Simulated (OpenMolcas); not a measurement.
# A workflow on singlet MgH+

We compute a series of 9 runs (HF/pcseg-0, CASSCF(2,5)/pcseg-0, CASPT2(2,5)/pcseg-0, CASPT2[IPEA 0](2,5)/pcseg-0, SC-NEVPT2(2,5)/pcseg-0, PC-NEVPT2(2,5)/pcseg-0, MC-PDFT[tPBE](2,5)/pcseg-0, MRCI(2,5)/pcseg-0, and more) of singlet MgH+. 

The calculation is run with OpenMolcas 26.06.

1 further run of the same task is left out (set aside as unsound or not needed).

### Step 1. The system as given

The species is MgH+ (2 atoms), meant as a singlet with charge +1. SMILES of the parent species: `[MgH]`. The coordinates come from a PBE0-D4/def2-TZVP relaxation. That shape belongs to the parent species and isn't relaxed for this state.

Bond lengths: Mg1–H2 1.743 Å.

### Step 2. A single-point energy at HF/pcseg-0 (run 1)

File step1.input:

```
&GATEWAY
BASLIB=$CurrDir
COORD
2
angstrom
Mg      -0.742670       0.243830      -0.385720
H        0.742670      -0.243830       0.385720
BASIS=pcseg-0
GROUP=NoSym
&SEWARD
&SCF
CHARGE=1
PRORBITALS=1 1
```

The basis set pcseg-0 is read from a file made from the Basis Set Exchange's data (not shown).

Run with:

```sh
$ export MOLCAS_MEM=1860
$ pymolcas step1.input > step1.log
```

What it wrote, shortened:

```text
--- Start Module: gateway ---
[...]
--- Stop Module: gateway /rc=_RC_ALL_IS_WELL_ ---
--- Start Module: seward ---
[...]
      Basis functions           12
--- Stop Module: seward /rc=_RC_ALL_IS_WELL_ ---
--- Start Module: scf ---
[...]
       Convergence after  11 Iterations
[...]
::    Total SCF energy                               -199.6262960666
[...]
      Total spin, S                                     0.0000000000
[...]
      Total electronic charge=   12.000000
      Total            charge=    1.000000
[...]
      Dipole Moment (debye):
      Origin of the operator (angstrom)=   -0.6828    0.2242   -0.3546
                   X= -3.6834E+00               Y=  1.2093E+00               Z= -1.9130E+00           Total=  4.3231E+00
      Center of Charge (angstrom)
[...]
--- Stop Module: scf /rc=_RC_ALL_IS_WELL_ ---
[...]
```

Wall time 1.6 s (1 thread of Arm Neoverse V1, shared host); peak memory 0.37 GiB.

### Step 3. A single-point energy at CASSCF(2,5)/pcseg-0 (run 2)

File step2.input:

```
>>> EXPORT MOLCAS_PRINT=2
&gateway
baslib = $CurrDir
coord
2
angstrom
Mg      -0.742670       0.243830      -0.385720
H        0.742670      -0.243830       0.385720
basis = pcseg-0
group = NoSym
&seward
&rasscf
fileorb = $CurrDir/step1.ScfOrb
spin = 1
nactel = 2 0 0
inactive = 5
ras2 = 5
orblisting = Nothing
orbappear = Compact
```

The basis set pcseg-0 is read from a file made from the Basis Set Exchange's data (not shown).

Run with:

```sh
$ export MOLCAS_MEM=1860
$ pymolcas step2.input > step2.log
```

What it wrote, shortened:

```text
--- Start Module: gateway ---
[...]
--- Stop Module: gateway /rc=_RC_ALL_IS_WELL_ ---
--- Start Module: seward ---
[...]
      Basis functions           12
--- Stop Module: seward /rc=_RC_ALL_IS_WELL_ ---
--- Start Module: rasscf ---
[...]
      Number of active orbitals                  5
[...]
      Spin quantum number                      0.0
[...]
      Active orbitals                            5
[...]
      Number of CSFs                            15
[...]
      Number of root(s) required                 1
[...]
      Convergence after 12 iterations
[...]
      printout of CI-coefficients larger than  0.05 for root  1
      energy=    -199.652535
      conf/sym  11111     Coeff  Weight
             1  20000  -0.98091 0.96218
             3  02000   0.18803 0.03536
      Natural orbitals and occupation numbers for root  1
      sym 1:   1.924359   0.070714   0.001630   0.001630   0.001667
      ************************************************************************************************************************
      *                                                    Final results                                                     *
[...]
::    RASSCF root number  1 Total energy:   -199.65253485
[...]
      Total electronic charge=   12.000000
      Total            charge=    1.000000
[...]
      Dipole Moment (debye):
      Origin of the operator (angstrom)=   -0.6828    0.2242   -0.3546
                   X= -2.9881E+00               Y=  9.8103E-01               Z= -1.5519E+00           Total=  3.5070E+00
      Center of Charge (angstrom)
[...]
--- Stop Module: rasscf /rc=_RC_ALL_IS_WELL_ ---
[...]
```

It took 1.8 s on 1 thread of Arm Neoverse V1, shared host; peak memory 0.37 GiB.

Runs 3 to 8 aren't shown in full; the table further down has their settings and results.

### Step 4. A single-point energy at MRACPF(2,5)/pcseg-0 (run 9)

File step9.inp:

```
&GATEWAY
  BasLib = $CurrDir
  Coord
  2
  angstrom
  Mg      -0.742670       0.243830      -0.385720
  H        0.742670      -0.243830       0.385720
  Basis = pcseg-0
  Group = NoSym

&SEWARD

&RASSCF
  FileOrb = $CurrDir/step2.RasOrb
  Spin = 1
  Nactel = 2 0 0
  Inactive = 5
  Ras2 = 5
  OrbListing = Nothing
  OrbAppear = Compact

&MOTRA
  LumOrb
  Frozen = 1

&GUGA
  Electrons = 10
  Spin = 1
  Inactive = 4
  Active = 5
  CIAll = 1

&MRCI
  ACPF
```

The basis set pcseg-0 is read from a file made from the Basis Set Exchange's data (not shown).

Run with:

```sh
$ export MOLCAS_MEM=1860
$ pymolcas step9.inp > step9.log
```

What it wrote, shortened:

```text
--- Start Module: gateway ---
[...]
--- Stop Module: gateway /rc=_RC_ALL_IS_WELL_ ---
[...]
      Basis functions           12
[...]
      Number of active orbitals                  5
[...]
      Spin quantum number                      0.0
[...]
      Active orbitals                            5
[...]
      Number of CSFs                            15
[...]
      Number of root(s) required                 1
[...]
      Convergence after  4 iterations
[...]
      printout of CI-coefficients larger than  0.05 for root  1
      energy=    -199.652535
      conf/sym  11111     Coeff  Weight
             1  20000  -0.98091 0.96218
             3  02000   0.18804 0.03536
      Natural orbitals and occupation numbers for root  1
      sym 1:   1.924359   0.070714   0.001630   0.001630   0.001667
      ************************************************************************************************************************
      *                                                    Final results                                                     *
[...]
::    RASSCF root number  1 Total energy:   -199.65253485
[...]
      Dipole Moment (debye):
      Origin of the operator (angstrom)=   -0.6828    0.2242   -0.3546
                   X= -2.9881E+00               Y=  9.8102E-01               Z= -1.5519E+00           Total=  3.5070E+00
      Center of Charge (angstrom)
[...]
      *** WARNING: Default frozen orbitals is overwritten by user input.
      *** Default values:   2
[...]
--- Start Module: guga ---
[...]
--- Stop Module: guga /rc=_RC_ALL_IS_WELL_ ---
--- Start Module: mrci ---
[...]
       USE THE DEFAULT ACPF G-VALUE GFAC=  0.20000000000000001
[...]
    MR ACPF CALCULATION.
[...]
            REFERENCE CI ENERGY:  -199.65253485
[...]
        ACPF CORRELATION ENERGY:    -0.00352610
                    ACPF ENERGY:  -199.65606095
[...]
      Total electronic charge=   12.000000
      Total            charge=    1.000000
[...]
  ACPF State   1     Total energy:   -199.65606095
[...]
--- Stop Module: mrci /rc=_RC_ALL_IS_WELL_ ---
[...]
```

Run time: 2.2 s. Hardware: 1 thread of Arm Neoverse V1, shared host; peak memory 0.37 GiB.

### Step 5. The series

| run | level | active rule | inactive | energy (Eh) | wall time |
| --- | --- | --- | --- | --- | --- |
| 1 | HF/pcseg-0 | – | – | -199.626296 | 1.6 s |
| 2 | CASSCF(2,5)/pcseg-0 | full valence | 5 | -199.652535 | 1.8 s |
| 3 | CASPT2(2,5)/pcseg-0 | full valence | 5 | -199.655958 | 1.9 s |
| 4 | CASPT2[IPEA 0](2,5)/pcseg-0 | full valence | 5 | -199.655976 | 1.7 s |
| 5 | SC-NEVPT2(2,5)/pcseg-0 | full valence | 5 | -199.655765 | 1.8 s |
| 6 | PC-NEVPT2(2,5)/pcseg-0 | full valence | 5 | -199.655766 | 1.8 s |
| 7 | MC-PDFT[tPBE](2,5)/pcseg-0 | full valence | 5 | -199.992391 | 1.9 s |
| 8 | MRCI(2,5)/pcseg-0 | full valence | 5 | -199.656058 | 2.2 s |
| 9 | MRACPF(2,5)/pcseg-0 | full valence | 5 | -199.656061 | 2.2 s |

### Step 6. What came out

| quantity | value |
| --- | --- |
| run 9, MRACPF(2,5)/pcseg-0: total energy | -199.65606 Eh |

What this shows: Below the HF energy at the same shape and in the same basis (pcseg-0): CASSCF(2,5) -26.2 mEh; CASPT2(2,5) -29.7 mEh; CASPT2[IPEA 0](2,5) -29.7 mEh; SC-NEVPT2(2,5) -29.5 mEh; PC-NEVPT2(2,5) -29.5 mEh; MRCI(2,5) -29.8 mEh. Active-space methods hold only the correlation inside their space unless a perturbation or CI step follows. All runs together took 17 s, the longest 2.2 s.
